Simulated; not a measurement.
Chalcopyrite CdSnP2 was calculated with r²SCAN-D4 (plane waves, PAW).

Run with plane-wave cutoff 560 eV, 8×8×8 k mesh, Fermi–Dirac smearing 0.01 eV, scalar-relativistic PAW data made under PBE.

Shape and atoms are relaxed at each volume.

Pressure at four volumes; x = ln(V/25.243 Å³). One pressure is withheld.

```csv
V (Å³/atom),x,P (GPa)
24.233,-0.0408,?
24.738,-0.0202,1.40
25.243,0.0000,-0.02
26.253,0.0392,-2.42
```

### Question
Pass a parabola P(x) through the three rows shown, estimate the bulk modulus and its pressure derivative near zero pressure, and predict the withheld pressure.

### Answer
Slopes between the rows: (-0.02 − (1.40))/(0.0000 − (-0.0202)) = -70.30 and (-2.42 − (-0.02))/(0.0392 − (0.0000)) = -61.22 GPa. Their difference over the span 0.0594 is c = 9.08/0.0594 = 152.9 GPa, so P(x) = 1.40 + (-70.30)(x − (-0.0202)) + 152.9 (x − (-0.0202))(x − (0.0000)). At the middle row B = −dP/dx = −[-70.30 + 152.9 × 0.0202] = 67.2 GPa, and B′ = dB/dP = 2c/B = 4.6. At x = -0.0408 the parabola gives 2.98 GPa; the run gives 2.98 GPa. The Birch–Murnaghan fit to the energies at all volumes has B0 = 67.0 GPa and B′ = 4.6.

Note: the relaxation could not lower the start's symmetry, so the cell can be a saddle point above a distorted one; the bulk modulus comes from volumes at which shape and atoms were relaxed.

Spin–orbit coupling is not included.

The program is an electronic-structure code.
